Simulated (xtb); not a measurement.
# H2O3 (trioxidane) at GFN1-xTB

Aim: the vertical ionisation energy of H2O3 (trioxidane) at GFN1-xTB, from 2 runs. 

The calculation is run with xtb 6.7.1.

8 further runs of the same task are left out: 8 set aside as unsound or not needed.

### 1 The molecule

H2O3: 5 atoms, total charge 0, spin state singlet. SMILES: `OOO`. Geometry: relaxed at GFN2-xTB. This is a higher conformer, about 11 kJ/mol above the lowest found by a separate search.

Bond lengths: O1–O2 1.390 Å, O2–O3 1.391 Å, O1–H4 0.972 Å, O3–H5 0.972 Å. Angles: O1–O2–O3 110.7°, O2–O1–H4 106.7°, O2–O3–H5 106.5°.

### 2 Energy and forces at GFN1-xTB

xcontrol

```
$chrg 0
$spin 0
$end
```

mol.xyz

```xyz
5
H2O3
O     -0.984020    -0.692710    -0.137760
O     -0.127030    -0.049090     0.747210
O      1.176430    -0.056790     0.262120
H     -1.378730    -0.001520    -0.695970
H      1.313340     0.800110    -0.175600
```

The run is started by

```bash
$ xtb mol.xyz --grad -I xcontrol --json --gfn 1 | tee xtb.out
```

The log of the run:

```text
* xtb version 6.7.1
[...]
          :  # basis functions                  16          :
[...]
          :  # electrons                        20          :
[...]
          :  Hamiltonian                  GFN1-xTB          :
[...]
          :  net charge                          0          :
          :  unpaired electrons                  0          :
[...]
   *** convergence criteria satisfied after 7 iterations ***
[...]
         ::                     SUMMARY                     ::
         :::::::::::::::::::::::::::::::::::::::::::::::::::::
         :: total energy             -14.954232499749 Eh    ::
         :: gradient norm              0.012548654642 Eh/a0 ::
         :: HOMO-LUMO gap              9.111257427680 eV    ::
         ::.................................................::
         :: SCC energy               -14.990998557479 Eh    ::
         :: -> electrostatic           0.043474260270 Eh    ::
         :: repulsion energy           0.037337087691 Eh    ::
         :: dispersion energy         -0.000571029961 Eh    ::
         :: halogen bond corr.         0.000000000000 Eh    ::
         :: add. restraining           0.000000000000 Eh    ::
         :: total charge               0.000000000000 e     ::
         :::::::::::::::::::::::::::::::::::::::::::::::::::::
[...]
        10        2.0000           -0.4958681             -13.4933 (HOMO)
        11                         -0.1610356              -4.3820 (LUMO)
[...]
     #   Z sym  total        # sym  WBO       # sym  WBO       # sym  WBO
 ---------------------------------------------------------------------------
     1   8 O    1.947 --     2 O    1.002     4 H    0.872
     2   8 O    2.036 --     1 O    1.002     3 O    1.001
     3   8 O    1.946 --     2 O    1.001     5 H    0.872
     4   1 H    0.893 --     1 O    0.872
     5   1 H    0.893 --     3 O    0.872
 ---------------------------------------------------------------------------
[...]
          | TOTAL ENERGY              -14.954232499749 Eh   |
          | GRADIENT NORM               0.012548654642 Eh/α |
          | HOMO-LUMO GAP               9.111257427680 eV   |
           -------------------------------------------------
[...]
```

Standard error:

```text
normal termination of xtb
```

Wall time 0.03 s (1 thread of Intel Xeon Platinum 8375C at 2.90GHz (Ice Lake), shared host).

### 3 The doublet cation, same level

detailed.inp

```
$chrg 1
$spin 1
$end
```

geom.xyz

```xyz
5

O     -0.984020    -0.692710    -0.137760
O     -0.127030    -0.049090     0.747210
O      1.176430    -0.056790     0.262120
H     -1.378730    -0.001520    -0.695970
H      1.313340     0.800110    -0.175600
```

The run is started by

```bash
$ xtb geom.xyz --gfn 1 --json -I detailed.inp --grad --parallel 1 | tee xtb.out
```

The log of the run:

```text
* xtb version 6.7.1
[...]
          :  # basis functions                  16          :
[...]
          :  # electrons                        19          :
[...]
          :  Hamiltonian                  GFN1-xTB          :
[...]
          :  net charge                          1          :
          :  unpaired electrons                  1          :
[...]
   *** convergence criteria satisfied after 8 iterations ***
[...]
         ::                     SUMMARY                     ::
         :::::::::::::::::::::::::::::::::::::::::::::::::::::
         :: total energy             -14.277029703159 Eh    ::
         :: gradient norm              0.140844158496 Eh/a0 ::
         :: HOMO-LUMO gap              9.734818757942 eV    ::
         ::.................................................::
         :: SCC energy               -14.313795760888 Eh    ::
         :: -> electrostatic           0.163769105337 Eh    ::
         :: repulsion energy           0.037337087691 Eh    ::
         :: dispersion energy         -0.000571029961 Eh    ::
         :: halogen bond corr.         0.000000000000 Eh    ::
         :: add. restraining           0.000000000000 Eh    ::
         :: total charge               1.000000000002 e     ::
         :::::::::::::::::::::::::::::::::::::::::::::::::::::
[...]
        10        1.0000           -0.8556978             -23.2847 (HOMO)
        11                         -0.4979498             -13.5499 (LUMO)
[...]
     #   Z sym  total        # sym  WBO       # sym  WBO       # sym  WBO
 ---------------------------------------------------------------------------
     1   8 O    2.091 --     2 O    1.210     4 H    0.686     3 O    0.171
     2   8 O    2.483 --     1 O    1.210     3 O    1.210
     3   8 O    2.093 --     2 O    1.210     5 H    0.687     1 O    0.171
     4   1 H    0.747 --     1 O    0.686
     5   1 H    0.748 --     3 O    0.687
 ---------------------------------------------------------------------------
[...]
          | TOTAL ENERGY              -14.277029703159 Eh   |
          | GRADIENT NORM               0.140844158496 Eh/α |
          | HOMO-LUMO GAP               9.734818757942 eV   |
           -------------------------------------------------
[...]
```

Standard error:

```text
normal termination of xtb
```

Wall time 0.031 s (1 thread of Intel Xeon Platinum 8375C at 2.90GHz (Ice Lake), shared host).

### 4 What came out

At GFN1-xTB:

| quantity | value |
| --- | --- |
| singlet H2O3: total energy | -14.95423 Eh |
| singlet H2O3: dipole moment | 4.68 D |
| singlet H2O3: HOMO energy | -13.49 eV |
| singlet H2O3: LUMO energy | -4.38 eV |
| singlet H2O3: HOMO–LUMO gap | 9.11 eV |
| singlet H2O3: dispersion energy | -1.50 kJ/mol |
| singlet H2O3: largest force on an atom | 0.459 eV/Å |
| doublet cation: total energy | -14.27703 Eh |
| doublet cation: HOMO energy (partly filled) | -23.28 eV |
| doublet cation: LUMO energy | -13.55 eV |
| doublet cation: dispersion energy | -1.50 kJ/mol |
| doublet cation: largest force on an atom | 4.188 eV/Å |
| vertical ionisation energy (to the doublet cation) | 18.428 eV |

What this shows: The vertical ionisation energy comes to 18.43 eV (1778 kJ/mol). The largest force (singlet H2O3) is 0.46 eV/Å: the shape isn't a stationary point for this species at this level. No empirical shift is applied, and without it xTB methods put this difference several eV too high. Mulliken charges (singlet H2O3) run from -0.33 on O3 to +0.35 on H5. Mulliken charges (doublet cation) run from -0.14 on O1 to +0.51 on H4.
